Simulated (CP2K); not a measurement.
**BSiH7O (SMILES [BH3-][OH+][SiH3]) at IPEA1-xTB**

Aim: the energy difference between two shapes of BSiH7O at IPEA1-xTB, from 2 runs. 

The calculation is run with CP2K 2026.2.

3 further runs of the same task are left out: 3 set aside as unsound or not needed.

## Step 1: Starting point

BSiH7O has 10 atoms, charge 0, and is taken as a singlet. As SMILES, `[BH3-][OH+][SiH3]`. The shape is that of a GFN2-xTB optimisation.

Bond lengths: B1–O2 1.662 Å, O2–Si3 1.654 Å, B1–H4 1.188 Å, B1–H5 1.187 Å, B1–H6 1.183 Å, O2–H7 0.956 Å, Si3–H8 1.461 Å, Si3–H9 1.454 Å, Si3–H10 1.465 Å. Some angles: B1–O2–Si3 128.7°, B1–O2–H7 104.6°, Si3–O2–H7 122.4°, O2–B1–H4 104.2°, O2–B1–H5 103.5°, O2–B1–H6 104.4°, O2–Si3–H8 110.4°, O2–Si3–H9 104.9°, O2–Si3–H10 101.8°, H4–B1–H5 114.2°.

## Step 2: A single-point energy at IPEA1-xTB

Input file molecule.xyz:

```xyz
10

B     -1.114150     0.743250    -0.722980
O      0.402740     0.167470    -0.361100
Si     0.882430    -0.738280     0.936960
H     -1.583030    -0.093250    -1.424600
H     -0.896020     1.772410    -1.271870
H     -1.647450     0.846920     0.327710
H      0.857610     0.139750    -1.202060
H      0.220770    -2.040330     0.922790
H      0.555870     0.071780     2.098780
H      2.321240    -0.869720     0.696370
```

Input file molecule.inp:

```
&GLOBAL
  PROJECT molecule
  RUN_TYPE ENERGY
  PRINT_LEVEL MEDIUM
&END GLOBAL
&FORCE_EVAL
  METHOD QS
  &DFT
    # Quickstep
    &QS
      METHOD XTB
      EPS_DEFAULT 1.0E-10
      &XTB
        GFN_TYPE TBLITE
        &TBLITE
          METHOD IPEA1
        &END TBLITE
        CHECK_ATOMIC_CHARGES F
      &END XTB
    &END QS
    # isolated system
    &POISSON
      PERIODIC NONE
      POISSON_SOLVER ANALYTIC
    &END POISSON
    &SCF
      SCF_GUESS ATOMIC
      EPS_SCF 1.0E-07
      MAX_SCF 150
      ADDED_MOS 8
      &DIAGONALIZATION
        ALGORITHM STANDARD
      &END DIAGONALIZATION
      &MIXING
        METHOD DIRECT_P_MIXING
        ALPHA 0.4
      &END MIXING
      &SMEAR ON
        METHOD FERMI_DIRAC
        ELECTRONIC_TEMPERATURE [K] 300
      &END SMEAR
    &END SCF
    # extra output
    &PRINT
      &MOMENTS
        PERIODIC F
        REFERENCE COM
        MAX_MOMENT 1
      &END MOMENTS
      &MO ON
        ENERGIES T
        OCCUPATION_NUMBERS T
        NDIGITS 6
        &EACH
          QS_SCF 0
        &END EACH
        ADD_LAST NUMERIC
      &END MO
      &HIRSHFELD OFF
      &END HIRSHFELD
    &END PRINT
  &END DFT
  &SUBSYS
    # vacuum box
    &CELL
      ABC 14 13.8 13.5
      PERIODIC NONE
    &END CELL
    &TOPOLOGY
      COORD_FILE_NAME molecule.xyz
      COORD_FILE_FORMAT XYZ
      &CENTER_COORDINATES
      &END CENTER_COORDINATES
    &END TOPOLOGY
  &END SUBSYS
&END FORCE_EVAL
```

Started as:

```console
OMP_NUM_THREADS=1 cp2k.psmp -i molecule.inp -o molecule.out
```

What it wrote, shortened:

```text
CP2K| version string:                                       CP2K version 2026.2
[...]
 GLOBAL| Method name                                                        CP2K
[...]
 GLOBAL| Run type                                                         ENERGY
[...]
                             - Atoms:                                         10
[...]
                             - Spherical basis functions:                     33
[...]
 Number of electrons:                                                         20
[...]
  *** SCF run converged in    14 steps ***
[...]
  Fermi energy:                                                -0.31334602667361
[...]
 TB_DIPOLE| Moment [Debye]          3.67950738      -1.92821994       0.91386521
 TB_DIPOLE| Derivative [a.u.]       0.00000000       0.00000000       0.00000000
[...]
 ENERGY| Total FORCE_EVAL ( QS ) energy [hartree]            -12.309416087194434
[...]
```

Run time: 0.28 s. Hardware: 1 thread of Arm Neoverse V1, shared host.

## Step 3: The distorted shape at the same level

Input file molecule.xyz:

```xyz
10

B     -1.134747     0.740929    -0.715141
O      0.387945     0.162106    -0.354040
Si     0.867834    -0.716186     0.905955
H     -1.598415    -0.112464    -1.463645
H     -0.919477     1.770395    -1.244956
H     -1.658153     0.830274     0.338805
H      0.846824     0.131489    -1.191857
H      0.181409    -2.047470     0.913168
H      0.549333     0.043522     2.121610
H      2.329997    -0.873599     0.696418
```

Input file run.inp:

```
&GLOBAL
  PROJECT_NAME run
  RUN_TYPE ENERGY
  PRINT_LEVEL MEDIUM
&END

&FORCE_EVAL
  METHOD Quickstep
  &DFT
    &QS
      METHOD XTB
      EPS_DEFAULT 1.0E-10
      &XTB
        GFN_TYPE TBLITE
        &TBLITE
          METHOD IPEA1
        &END
        CHECK_ATOMIC_CHARGES F
      &END
    &END
    &POISSON
      PERIODIC NONE
      POISSON_SOLVER ANALYTIC
    &END
    &SCF
      SCF_GUESS ATOMIC
      EPS_SCF 1.0E-07
      MAX_SCF 150
      ADDED_MOS 8
      &DIAGONALIZATION
        ALGORITHM STANDARD
      &END
      &MIXING
        METHOD DIRECT_P_MIXING
        ALPHA 0.4
      &END
      &SMEAR ON
        METHOD FERMI_DIRAC
        ELECTRONIC_TEMPERATURE [K] 300
      &END
    &END
    &PRINT
      &MOMENTS
        PERIODIC F
        REFERENCE COM
        MAX_MOMENT 1
      &END
      &MO ON
        ENERGIES T
        OCCUPATION_NUMBERS T
        NDIGITS 6
        &EACH
          QS_SCF 0
        &END
        ADD_LAST NUMERIC
      &END
      &HIRSHFELD OFF
      &END
    &END
  &END
  &SUBSYS
    &CELL
      ABC 14 13.8 13.6
      PERIODIC NONE
    &END
    &TOPOLOGY
      COORD_FILE_NAME molecule.xyz
      COORD_FILE_FORMAT XYZ
      &CENTER_COORDINATES
      &END
    &END
  &END
&END
```

Started as:

```console
OMP_NUM_THREADS=1 cp2k.psmp -i run.inp > run.out 2>&1
```

What it wrote, shortened:

```text
CP2K| version string:                                       CP2K version 2026.2
[...]
 GLOBAL| Method name                                                        CP2K
[...]
 GLOBAL| Run type                                                         ENERGY
[...]
                             - Atoms:                                         10
[...]
                             - Spherical basis functions:                     33
[...]
 Number of electrons:                                                         20
[...]
  *** SCF run converged in    14 steps ***
[...]
  Fermi energy:                                                -0.31160835759488
[...]
 TB_DIPOLE| Moment [Debye]          3.61919283      -1.78782296       0.78489671
 TB_DIPOLE| Derivative [a.u.]       0.00000000       0.00000000       0.00000000
[...]
 ENERGY| Total FORCE_EVAL ( QS ) energy [hartree]            -12.306016877740406
[...]
```

It took 0.28 s on 1 thread of Arm Neoverse V1, shared host.

## Step 4: Summary of results

At IPEA1-xTB:

```
                                                  quantity         value
                                 first shape: total energy  -12.30942 Eh
    first shape: dipole moment (from atomic charges alone)        4.25 D
                                  first shape: HOMO energy     -12.95 eV
                                  first shape: LUMO energy      -7.63 eV
                                first shape: HOMO–LUMO gap       5.32 eV
                             distorted shape: total energy  -12.30602 Eh
distorted shape: dipole moment (from atomic charges alone)        4.11 D
                              distorted shape: HOMO energy     -12.96 eV
                              distorted shape: LUMO energy      -7.58 eV
                            distorted shape: HOMO–LUMO gap       5.38 eV
                    energy change with the atoms displaced      0.092 eV
```

With the atoms displaced the energy rises by 0.09 eV (8.9 kJ/mol). The first shape isn't relaxed at this level, so the change isn't measured from a minimum. The dipole (first shape) comes from point charges on the atoms alone, without atomic dipoles, so it is partial. The dipole (distorted shape) comes from point charges on the atoms alone, without atomic dipoles, so it is partial.
